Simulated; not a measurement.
Ideal-gas functions of H3Si−, SMILES `[SiH3-]` at 400 K and 1 bar, from a frequency run at PBE0-D4/def2-TZVPD.

Molar mass 31.11 g/mol, point group C3v (symmetry number 3), electronic degeneracy 1, moments of inertia 4.445, 4.445, 5.158 u Å². Harmonic wavenumbers (cm⁻¹, unscaled): 870, 950, 950, 1894, 1894, 1908.

Use S(trans) = R[1.5 ln M + 2.5 ln T − 1.1517]; rotational temperatures θ = 24.2544 K / I; S(rot) = R[ln(√π/σ · √(T³/θAθBθC)) + 1.5]; for each mode x = 1.438777 ν̃/T, S = R[x/(eˣ − 1) − ln(1 − e⁻ˣ)] and H = RT x/(eˣ − 1); 1 cm⁻¹ = 0.0119627 kJ/mol; R = 8.31446 J/(mol·K).

By hand: the entropy, in J/(mol·K).

Translation 157.8. Rotation: θ = 5.4566, 5.4566, 4.7023 K, giving 62.3. Vibration, mode by mode: 1.56, 1.24, 1.24, 0.07, 0.07, 0.07, in all 4.3. Electronic 0.0. Sum 224.4 J/(mol·K).

By hand: H − E and G − E in kJ/mol, counted from the electronic energy.

Zero-point energy ½ × 8466 × 0.0119627 = 50.6; thermal vibration 1.3; translation, rotation and pV give 4 RT = 13.3. H − E = 65.2 kJ/mol, and G − E = 65.2 − 400 × 224.4/1000 = -24.6 kJ/mol.

Vibration gives 2 % of the entropy; all modes have x over 3 and are hardly excited.

Wall times of runs on this molecule (4 atoms): PBE0-D4/def2-TZVPD relaxation, 6.5 s; PBE0-D4/def2-TZVPD vibrational analysis, 7.5 s. They ran on 2 threads (processor not recorded). The program was a development build.
